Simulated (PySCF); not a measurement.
**[SiH3]− (SMILES [SiH3-]) at 6 levels**

Aim: a comparison of 6 runs (M06-2X/6-31G, UPBE0/6-31G, r2SCAN/6-31G, MP2/6-31G, UMP2/6-31G, NEVPT2(8,7)/6-31G) of [SiH3]−. The job is set up through a Python script.

The calculation is run with PySCF 2.14.0.

6 further runs of the same task are left out: 6 set aside as unsound or not needed.

## 1. The system as given

The species is [SiH3]− (4 atoms), meant as a singlet with charge -1. As SMILES, `[SiH3-]`. The Si1–H4 distance was set to 2.319 Å, away from the relaxed value. At this shape a bond of the SMILES string is far longer than usual.

Bond lengths: Si1–H2 1.546 Å, Si1–H3 1.546 Å. Angles: H2–Si1–H3 94.1°. A long bond or contact: Si1–H4 2.319 Å.

## 2. The energy at M06-2X/6-31G (run 1)

run.py reads:

```python
from pyscf import gto, dft

molecule = gto.M(
    atom=[
    ('Si', (1.143471, -0.432163, -0.005440)),
    ('H', (1.030371, 0.240837, 1.381360)),
    ('H', (0.305271, -1.665163, 0.402260)),
    ('H', (-0.667800, 0.712200, -0.891800)),
],
    verbose=4,
    basis='6-31g',
    max_memory=1860,
    charge=-1,
    spin=0,
)

myscf = dft.RKS(molecule)
myscf.xc = 'm06-2x'
myscf.grids.level = 5
myscf.conv_tol = 1e-10
myscf.kernel()
if not myscf.converged:
    myscf = myscf.newton().run(myscf.mo_coeff, myscf.mo_occ)

e_final = myscf.e_tot
print('E(%s) = %.9f' % ('M06-2X', e_final))
```

Command:

```
$ OMP_NUM_THREADS=1 python run.py
```

The log of the run:

```text
PySCF version 2.14.0

[... 71 lines left out ...]
converged SCF energy = -291.137939479419
E(M06-2X) = -291.137939479
```

It took 2.4 s on 1 thread of Arm Neoverse V2, shared host; peak memory 0.18 GiB.

## 3. A single-point energy at UPBE0/6-31G (run 2)

run.py reads:

```python
from pyscf import gto, dft

mol = gto.Mole()
mol.atom = '''
Si     2.160847    -0.816670    -0.010280
H      1.947119     0.455116     2.610392
H      0.576879    -3.146702     0.760161
H     -1.261959     1.345863    -1.685258
'''
mol.charge = -1
mol.spin = 0
mol.max_memory = 1860
mol.unit = 'bohr'
mol.verbose = 3
mol.basis = '6-31g'
mol.build()

mf = dft.UKS(mol, xc='pbe0')
mf.conv_tol = 1e-10
mf.grids.level = 5
mf.kernel()
if not mf.converged:
    mf = mf.newton().run(mf.mo_coeff, mf.mo_occ)
for _ in range(3):
    mo, _, stable, _ = mf.stability(return_status=True)
    if stable:
        break
    mf.kernel(mf.make_rdm1(mo, mf.mo_occ))

e_tot = mf.e_tot
print('E = %.10f Eh' % e_tot)
```

Command:

```
$ OMP_NUM_THREADS=1 python run.py
```

The log of the run:

```text
converged SCF energy = -291.047017194512  <S^2> = 3.7655212e-11  2S+1 = 1
<class 'pyscf.dft.uks.UKS'> wavefunction is stable in the internal stability analysis
E = -291.0470171945 Eh
```

Wall time 7.2 s (1 thread of Arm Neoverse V2, shared host); peak memory 0.3 GiB.

## 4. A single-point energy at r2SCAN/6-31G (run 3)

calc.py reads:

```python
from pyscf import gto, dft

mol = gto.Mole()
mol.atom = '''
Si     2.160847    -0.816670    -0.010280
H      1.947119     0.455116     2.610392
H      0.576879    -3.146702     0.760161
H     -1.261959     1.345863    -1.685258
'''
mol.basis = '6-31g'
mol.verbose = 3
mol.unit = 'bohr'
mol.max_memory = 1860
mol.charge = -1
mol.build()

mf = dft.RKS(mol)
mf.xc = 'r2scan'
mf.grids.level = 5
mf.conv_tol = 1e-10
mf.kernel()
if not mf.converged:
    mf = mf.newton().run(mf.mo_coeff, mf.mo_occ)

e_final = mf.e_tot
print('Final energy', e_final)
```

Command:

```
$ OMP_NUM_THREADS=1 python calc.py
```

The log of the run:

```text
converged SCF energy = -291.145963363131
Final energy -291.1459633631314
```

Run time: 2.4 s. Hardware: 1 thread of Arm Neoverse V2, shared host; peak memory 0.18 GiB.

Runs 4 to 5 aren't shown in full; the table further down has their settings and results.

## 5. A single-point energy at NEVPT2(8,7)/6-31G (run 6)

calc.py reads:

```python
import numpy
from pyscf import gto, scf, mp, mcscf, mrpt

molecule = gto.M(
    atom='''
Si     2.160847    -0.816670    -0.010280
H      1.947119     0.455116     2.610392
H      0.576879    -3.146702     0.760161
H     -1.261959     1.345863    -1.685258
''',
    charge=-1,
    verbose=3,
    max_memory=1860,
    basis='6-31g',
    unit='bohr',
)

mf = molecule.RHF()
mf.conv_tol = 1e-10
mf.kernel()
if not mf.converged:
    mf = mf.newton().run(mf.mo_coeff, mf.mo_occ)

pt = mp.MP2(scf.addons.convert_to_uhf(mf)).run()
noons, natorbs = mcscf.addons.make_natural_orbitals(pt)
print('natural occupations', numpy.round(noons[:40], 4))
cas = mcscf.CASSCF(mf, 7, 8)
cas.fix_spin_(ss=0.0)
cas.natorb = True
cas.kernel(natorbs)
e_pt2 = mrpt.NEVPT(cas).kernel()
e_tot = cas.e_tot + e_pt2
print('Final energy', e_tot)
```

Command:

```
$ OMP_NUM_THREADS=1 python calc.py
```

The log of the run:

```text
converged SCF energy = -290.523337162619
E(UMP2) = -290.589176263812  E_corr = -0.0658391011928053
E(SCS-UMP2) = -290.597182822765  E_corr = -0.0738456601467184
natural occupations [2.0000e+00 1.9999e+00 1.9998e+00 1.9998e+00 1.9998e+00 1.9874e+00
 1.9818e+00 1.9787e+00 1.9681e+00 3.2300e-02 1.6600e-02 1.3400e-02
 8.4000e-03 4.1000e-03 3.6000e-03 3.1000e-03 1.2000e-03 1.1000e-03
 7.0000e-04]
CASSCF energy = -290.584575893502
CASCI E = -290.584575893502  E(CI) = -9.68770500964888  S^2 = 0.0000000
Sr    (-1)',   E = -0.01063615765537
Si    (+1)',   E = -0.00007593350661
Sijrs (0)  ,   E = -0.00113578581454
Sijr  (+1) ,   E = -0.00138651913909
Srsi  (-1) ,   E = -0.00025066436966
Srs   (-2) ,   E = -0.01070025922263
Sij   (+2) ,   E = -0.00040817047103
Sir   (0)' ,   E = -0.00035606128559
Nevpt2 Energy = -0.024949551464528
Final energy -290.6095254449662
```

Run time: 1.2 s. Hardware: 1 thread of Arm Neoverse V2, shared host; peak memory 0.12 GiB.

## 6. All runs side by side

```csv
run,level,follow instability,integration grid,energy (Eh),HOMO energy (eV),LUMO energy (eV),HOMO–LUMO gap (eV),wall time
1,M06-2X/6-31G,–,5,-291.137939,-0.76,5.66,6.42,2.4 s
2,UPBE0/6-31G,yes,5,-291.047017,0.10,4.91,4.81,7.2 s
3,r2SCAN/6-31G,–,5,-291.145963,0.89,4.29,3.39,2.4 s
4,MP2/6-31G,–,–,-290.585475,-2.22,7.87,10.09,0.62 s
5,UMP2/6-31G,yes,–,-290.583067,-1.99,7.91,9.90,0.74 s
6,"NEVPT2(8,7)/6-31G",–,–,-290.609525,-2.22,7.87,10.09,1.2 s
```

## 7. Summary of results

```
                                                    quantity          value
                                         run 6: total energy  -290.60953 Eh
                  run 6: HOMO energy (Hartree–Fock orbitals)       -2.22 eV
                  run 6: LUMO energy (Hartree–Fock orbitals)        7.87 eV
run 6: HOMO–LUMO gap (to an unbound level, set by the basis)       10.09 eV
```

Over runs 1, 2, 3 the HOMO–LUMO gap runs from 3.39 eV (r2SCAN/6-31G) to 6.42 eV (M06-2X/6-31G). The empty levels of an anion lie above zero and hang on the basis. Totals of different functionals can't be ranked against each other. In runs 2, 3 the HOMO lies above zero, so the outermost electron may be held by the basis alone. Spin contamination of the reference: run 5 ⟨S²⟩ = 0.11. All runs together took 15 s, the longest 7.2 s.
